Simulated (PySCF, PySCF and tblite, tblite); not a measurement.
# C5H9N: a scan of pyramidal angle, part 4 of 4

PySCF and tblite. Atoms count from 0. The steps go on from the part before.

## 18. Couplings, coordinate held at 27.6: B3LYP/pcJ-1+6-31G*

Job settings and geometry (Å):

```
{"job": {"kind": "j", "xc": "B3LYP", "basis": {"default": "6-31G*", "H": "pcJ-1", "N": "pcJ-1"}, "nuclei": ["H", "N"], "every": 2, "pop": false}, "charge": 0, "multiplicity": 1}
C     -2.466056     0.032666     0.489980
C     -1.276675     0.304545    -0.015082
C     -0.037399    -0.481917     0.267636
C      1.178454     0.377739     0.688261
C      1.760056     0.106449    -0.707074
N      0.725327    -0.886083    -0.904155
H     -3.338760     0.616437     0.249914
H     -2.613186    -0.787217     1.174155
H     -1.147203     1.129156    -0.705237
H     -0.267916    -1.328058     0.925100
H      0.958054     1.416890     0.919011
H      1.754868    -0.064458     1.494909
H      1.719517     0.978411    -1.374341
H      2.767947    -0.316187    -0.742266
H      0.306180    -1.098729    -1.795672
```

Standard output:

```text
coarse grid: 12072 points
cycle   1  E = -250.6225775293  dE =  7.399e-01  |g| = 4.544e-01  |ddm| = 3.227e+00
cycle   2  E = -250.6096727352  dE =  1.290e-02  |g| = 5.268e-01  |ddm| = 1.000e+00
cycle   3  E = -250.6766475384  dE = -6.697e-02  |g| = 6.980e-02  |ddm| = 5.416e-01
cycle   4  E = -250.6774379861  dE = -7.904e-04  |g| = 3.067e-02  |ddm| = 8.030e-02
cycle   5  E = -250.6776464916  dE = -2.085e-04  |g| = 7.085e-03  |ddm| = 3.096e-02
cycle   6  E = -250.6776556128  dE = -9.121e-06  |g| = 3.547e-03  |ddm| = 7.736e-03
cycle   7  E = -250.6776587853  dE = -3.173e-06  |g| = 4.800e-04  |ddm| = 3.223e-03
final grid: 115384 points
cycle   8  E = -250.6456893153  dE = -4.423e-05  |g| = 6.813e-03  |ddm| = 2.698e-02
cycle   9  E = -250.6456837213  dE =  5.594e-06  |g| = 8.296e-03  |ddm| = 1.498e-02
cycle  10  E = -250.6457013651  dE = -1.764e-05  |g| = 1.153e-03  |ddm| = 8.843e-03
cycle  11  E = -250.6457016695  dE = -3.044e-07  |g| = 3.873e-04  |ddm| = 1.281e-03
cycle  12  E = -250.6457017069  dE = -3.741e-08  |g| = 9.594e-05  |ddm| = 3.538e-04
cycle  13  E = -250.6457017091  dE = -2.158e-09  |g| = 2.323e-05  |ddm| = 1.010e-04
cycle  14  E = -250.6457017092  dE = -1.230e-10  |g| = 6.431e-06  |ddm| = 2.581e-05
converged SCF energy = -250.6457017092

Indirect spin-spin couplings (Hz)
  i      j    bonds     total        FC       PSO       DSO        SD
  5 N    6 H    4      0.456     0.476    -0.081     0.115    -0.054
  5 N    7 H    4      0.606     0.502    -0.017     0.071     0.050
  5 N    8 H    3     -0.898    -0.954     0.055    -0.006     0.007
  5 N    9 H    2     -5.227    -5.174    -0.127     0.045     0.028
  5 N   10 H    3     -4.365    -4.460    -0.145     0.202     0.037
  5 N   11 H    3     -0.320    -0.320    -0.147     0.117     0.029
  5 N   12 H    2      0.476     0.659    -0.268     0.108    -0.023
  5 N   13 H    2     -4.951    -4.881    -0.169     0.077     0.022
  5 N   14 H    1    -82.384   -79.206    -2.429    -0.399    -0.350
  6 H    7 H    2      0.040     0.773     2.831    -3.564         -
  6 H    8 H    3     10.903    11.450     0.096    -0.643         -
  6 H    9 H    4     -1.140    -0.498     0.987    -1.628         -
  6 H   11 H    5     -0.450    -0.054     0.791    -1.187         -
  6 H   12 H    6     -0.272    -0.051     0.455    -0.676         -
  7 H    8 H    3     15.979    17.626     1.628    -3.275         -
  7 H    9 H    4     -0.153    -0.624    -1.234     1.705         -
  7 H   10 H    5     -0.219     0.042     0.447    -0.708         -
  7 H   11 H    5     -0.344    -0.168     0.344    -0.520         -
  7 H   12 H    6     -0.357    -0.031     0.744    -1.070         -
  8 H    9 H    3      9.087    10.075     1.813    -2.801         -
  8 H   11 H    4     -0.670    -0.174     1.187    -1.683         -
  8 H   12 H    5      0.370     0.028    -0.863     1.205         -
  8 H   13 H    5     -0.412    -0.052     0.991    -1.351         -
  9 H   10 H    3      2.573     3.215     1.363    -2.005         -
  9 H   11 H    3      8.686     8.556    -0.136     0.265         -
  9 H   13 H    4     -1.032    -0.611     1.111    -1.532         -
  9 H   14 H    3     -0.004     0.215     1.925    -2.144         -
 10 H   11 H    2    -12.064   -11.591     1.964    -2.437         -
 10 H   12 H    3      9.835     9.757    -0.042     0.119         -
 10 H   13 H    3      3.233     3.929     1.410    -2.105         -
 10 H   14 H    4      4.330     4.742     1.958    -2.370         -
 11 H   12 H    3      7.069     7.891     1.662    -2.484         -
 11 H   13 H    3      9.622     9.602     0.032    -0.011         -
 11 H   14 H    4     -0.950    -0.561     2.431    -2.820         -
 12 H   13 H    2     -6.306    -5.765     1.775    -2.316         -
 12 H   14 H    3      5.626     5.683     0.831    -0.888         -
 13 H   14 H    3      0.058     0.334     2.010    -2.286         -
```

Wall time 24 s (1 thread of Intel Xeon Platinum 8488C, shared host); peak memory 0.81 GiB.

Key values: HOMO -5.70 eV, LUMO 0.38 eV; dipole 0.84 D.

## 19. The scan in numbers

Job settings and geometry (Å):

```
{"job": {"smiles": "C=CC1CCN1", "charge": 0, "mult": 1, "motion": "pyramidal angle", "what": "nitrogen in a small ring", "atoms": [5], "drives": [{"terms": [["t", [14, 4, 2, 5], 0.3333333333333333], ["t", [4, 2, 14, 5], 0.3333333333333333], ["t", [2, 14, 4, 5], 0.3333333333333333]], "values": [-1.3, -1, -0.7, -0.35, 0, 0.35, 0.7, 1, 1.3], "scaled": true}], "study": "scan", "seed": 673, "jobs": [{"kind": "nmr", "xc": "BP86", "basis": "pcSseg-1", "every": 1}, {"kind": "j", "xc": "B3LYP", "basis": {"default": "6-31G*", "H": "pcJ-1", "N": "pcJ-1"}, "nuclei": ["H", "N"], "every": 2}], "xc": "BP86", "basis": "pcSseg-1", "kind": "scan"}, "charge": 0, "multiplicity": 1}
C     -2.453973     0.024756     0.478512
C     -1.260843     0.280195    -0.026288
C     -0.026623    -0.498389     0.284325
C      1.179047     0.374923     0.693411
C      1.748508     0.091099    -0.701060
N      0.735989    -0.950006    -0.892921
H     -3.322370     0.605991     0.218183
H     -2.608384    -0.778462     1.180157
H     -1.125850     1.091161    -0.732237
H     -0.258889    -1.330666     0.956494
H      0.949494     1.414172     0.916329
H      1.765457    -0.053459     1.500680
H      1.676380     0.945378    -1.383516
H      2.764763    -0.307474    -0.740757
H      0.232881    -0.933973    -1.773224
```

Standard output:

```text
coordinate    xTB      DFT (kcal/mol)
   -45.40    2.615    1.401
   -37.40    0.426    0.000
   -27.50    1.616    1.256
   -14.10    4.316    3.727
     0.00    5.511    4.886
    14.10    4.240    3.941
    27.60    1.402    1.537
    37.60    0.000    0.207
    46.10    2.140    2.471
```

Shieldings (ppm) of atoms that vary much, hydrogens weighed ten times:

```
coordinate (°)  DFT energy (kcal/mol)     N5    H14    H12    C1    H13
         -45.4                   1.40  207.5  29.93  28.15  28.1  27.95
         -37.4                   0.00  208.9  30.63  28.02  27.4  27.83
         -27.5                   1.26  216.0  31.03  27.83  26.9  27.65
         -14.1                   3.73  226.7  31.26  27.53  27.2  27.45
           0.0                   4.89  232.3  31.37  27.31  28.7  27.41
          14.1                   3.94  228.9  31.36  27.29  31.1  27.56
          27.6                   1.54  219.3  31.23  27.47  33.2  27.79
          37.6                   0.21  210.8  30.96  27.68  33.5  27.96
          46.1                   2.47  199.5  30.10  28.26  31.9  27.94
```

Couplings (Hz) that vary most among those listed at every point:

```
coordinate (°)  N5–H14  H13–H14  H12–H14  H9–H14  N5–H9  N5–H13
         -45.4   -56.8     12.3      3.8    10.7    0.7     0.2
         -27.5   -82.0      5.5     -0.2     4.9    1.2     0.6
           0.0  -102.8     -1.7     -1.7    -1.5   -0.7    -0.6
          27.6   -82.4      0.1      5.6     0.0   -5.2    -5.0
          46.1   -56.7      9.5     12.1     8.5   -7.3    -6.6
```

## 20. Summary of results

What follows sums up all 4 parts.

| quantity | value |
| --- | --- |
| energy range along the scan | DFT 4.89, xTB 5.51 kcal/mol |
| range of σ(N5) | 199.5 to 232.3 ppm |

The coupling N5–H14 swings from -102.8 to -56.7 Hz along the coordinate. The DFT energy changes by 4.89 kcal/mol over the points computed, against kT of 0.59 kcal/mol at 298 K.
